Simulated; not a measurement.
**Molecular dynamics of AlH₃O₂**

Input:

```yaml
crystal:
  periodic: [false, false, false]
  atoms:
    - { symbol: O, position_ang: [-1.475456, -0.669332, -0.292379] }
    - { symbol: Al, position_ang: [-0.22849, 0.507037, -0.516585] }
    - { symbol: O, position_ang: [1.039232, 0.415589, 0.838663] }
    - { symbol: H, position_ang: [-2.205385, -0.820122, -0.914445] }
    - { symbol: H, position_ang: [1.456037, 0.890263, -0.394772] }
    - { symbol: H, position_ang: [1.456162, -0.387334, 1.233319] }
basis:
  gaussian: { orbitals: def2-SVP }
hamiltonian:
  xc: pbe
  dispersion: d4
md:
  timestep: 0.5
  n_steps: 200
  ensemble: nve
  temperature: 300.0
  initial_velocities: maxwell_boltzmann
  seed: 7926
```

Run as:

```bash
$ dft run input.yaml --threads 1 --pin off --max-ram 2048MiB --backend cpu --events-out ev --progress --plain --runs-dir out
```

It starts at the highest image of a converged band. Of that band: The profile has 2 maxima (images 1, 6) with wells between them (image 2): this band takes more than one step, which may be the mechanism or a detour left from its start path. A vibrational analysis at the climbing image gives one clearly imaginary mode, 1243i cm⁻¹: a first-order saddle point.

Output, in part (step lines, the closing report, with atoms numbered from 0):

```
md step     0: t =     0.00 fs  T =   300.0 K  F+E_penalty+E_count = -10726.41127089 eV  E_kin = 0.155112 eV  conserved = -10726.25615889 eV  (26 SCF iters)
md step     1: t =     0.50 fs  T =   287.9 K  F+E_penalty+E_count = -10726.40483111 eV  E_kin = 0.148842 eV  conserved = -10726.25598894 eV  (29 SCF iters)
md step     2: t =     1.00 fs  T =   257.4 K  F+E_penalty+E_count = -10726.38853216 eV  E_kin = 0.133096 eV  conserved = -10726.25543617 eV  (29 SCF iters)
md step     3: t =     1.50 fs  T =   224.7 K  F+E_penalty+E_count = -10726.37095610 eV  E_kin = 0.116175 eV  conserved = -10726.25478143 eV  (30 SCF iters)
md step     4: t =     2.00 fs  T =   208.1 K  F+E_penalty+E_count = -10726.36205052 eV  E_kin = 0.107606 eV  conserved = -10726.25444405 eV  (29 SCF iters)
md step     5: t =     2.50 fs  T =   217.1 K  F+E_penalty+E_count = -10726.36691193 eV  E_kin = 0.112260 eV  conserved = -10726.25465161 eV  (30 SCF iters)
md step     6: t =     3.00 fs  T =   246.1 K  F+E_penalty+E_count = -10726.38245854 eV  E_kin = 0.127221 eV  conserved = -10726.25523776 eV  (30 SCF iters)
md step     7: t =     3.50 fs  T =   278.6 K  F+E_penalty+E_count = -10726.39984192 eV  E_kin = 0.144041 eV  conserved = -10726.25580122 eV  (30 SCF iters)
[... lines left out ...]
Total energy: -10728.34550604 eV, -394.2594254132 hartree
Atom 0 at    -1.543165    -0.649040    -0.560675 Å, force     1.362309     1.898838    -0.337063 eV/Å
Atom 1 at    -0.063998     0.351062    -0.425058 Å, force    -1.593832     0.572843    -1.750608 eV/Å
Atom 2 at     0.869192     0.672616     1.013169 Å, force    -0.692330     0.294821    -0.742915 eV/Å
Atom 3 at    -1.395842    -1.496640    -0.173984 Å, force    -0.224301    -1.658866     0.860578 eV/Å
Atom 4 at     0.105159     1.093088    -1.952033 Å, force     0.188752    -0.323463     1.229615 eV/Å
Atom 5 at     1.368034    -0.140210     1.088816 Å, force     0.959402    -0.784172     0.740393 eV/Å
Dipole moment:     0.327346    -0.500116     0.176003 e Å
```

The steps, from the saved trajectory:

| time (fs) | T (K) | potential energy less start (eV) | conserved less start (meV/atom) |
| --- | --- | --- | --- |
| 0.0 | 300 | 0.000 | 0.00 |
| 3.0 | 246 | 0.029 | 0.15 |
| 6.0 | 255 | 0.025 | 0.26 |
| 9.0 | 601 | -0.155 | 0.07 |
| 12.0 | 1245 | -0.487 | 0.22 |
| 15.0 | 2511 | -1.142 | 0.21 |
| 18.0 | 3935 | -1.881 | -0.29 |
| 21.0 | 4161 | -1.997 | -0.18 |
| 24.0 | 3451 | -1.628 | 0.13 |
| 27.0 | 2874 | -1.331 | -0.01 |
| 30.0 | 2617 | -1.198 | -0.01 |
| 33.0 | 2491 | -1.132 | 0.09 |
| 36.0 | 2139 | -0.952 | -0.15 |
| 39.0 | 1415 | -0.575 | 0.28 |
| 42.0 | 1878 | -0.816 | 0.00 |
| 45.0 | 2135 | -0.949 | -0.03 |
| 48.0 | 2022 | -0.890 | 0.04 |
| 51.0 | 2119 | -0.939 | 0.23 |
| 54.0 | 2903 | -1.346 | 0.00 |
| 57.0 | 3606 | -1.710 | -0.16 |
| 60.0 | 3455 | -1.630 | 0.20 |
| 63.0 | 3471 | -1.640 | -0.05 |
| 66.0 | 3244 | -1.523 | -0.09 |
| 69.0 | 2581 | -1.178 | 0.23 |
| 72.0 | 2570 | -1.173 | 0.05 |
| 75.0 | 2943 | -1.367 | -0.04 |
| 78.0 | 3196 | -1.498 | -0.06 |
| 81.0 | 2594 | -1.186 | -0.04 |
| 84.0 | 1947 | -0.851 | 0.03 |
| 87.0 | 1914 | -0.834 | 0.11 |
| 90.0 | 1981 | -0.869 | 0.02 |
| 93.0 | 2188 | -0.976 | 0.05 |
| 96.0 | 2808 | -1.295 | 0.21 |
| 99.0 | 3869 | -1.846 | -0.15 |

All steps were run. The conserved energy stayed within 0.46 meV per atom of its start (net change -0.013 meV per atom), so the integration is sound. The system heated up, since it started high on the potential surface and ran downhill. A run of 0.1 ps of so small a system gives no equilibrium averages. The orbitals stay closed-shell, which can raise the energy where a bond breaks towards radicals; this wasn't checked here.

The step under study would form O3–H5 and break Al2–H5. These pairs go: O3–H5 1.39 → 3.09 Å, Al2–H5 1.73 → 1.71 Å. In the last frame they stand as before the step (other bonds may differ from the relaxed reactants and products). These pairs come and go: their bonding changes 8 times, last at 96 of 100 fs, so the outcome isn't settled. It ends as one piece, AlH3O2. Pairs count as bonded within 1.25 times the sum of covalent radii (0.12 Å more for H–H).

Last frame:

```xyz
6
Properties=species:S:1:pos:R:3
O -1.543 -0.649 -0.561
Al -0.064 0.351 -0.425
O 0.869 0.673 1.013
H -1.396 -1.497 -0.174
H 0.105 1.093 -1.952
H 1.368 -0.140 1.089
```

Time of the run: 4.6 min on 1 CPU thread of a shared host.
